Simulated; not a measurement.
A structure relaxed at PBE0-D4/def2-TZVP, charge 0, multiplicity 1:

Cartesian coordinates in Å:
```
C 1.838 -1.408 0.114
C 1.152 -0.422 0.047
S 0.345 1.108 -0.008
C -1.306 0.427 0.233
O 0.403 1.643 -1.377
H 2.434 -2.289 0.162
H -1.534 -0.247 -0.593
H -1.346 -0.091 1.192
H -1.986 1.279 0.230
```

Give its formula and SMILES.

C3H4OS, `C#CS(C)=O`.

Summarise the bond lengths by kind.

1 × C–C 1.203 Å; 4 × C–H 1.066 to 1.090 Å; 2 × C–S 1.730 to 1.802 Å; 1 × O–S 1.472 Å.

All numbers were calculated with an electronic-structure code.

Wall-clock times of runs on this molecule (9 atoms): PBE0-D4/def2-TZVP relaxation, 36 s; PBE0-D4/def2-TZVP vibrational analysis, 2.1 min. They ran on 2 threads (processor not recorded). The program was a development build.
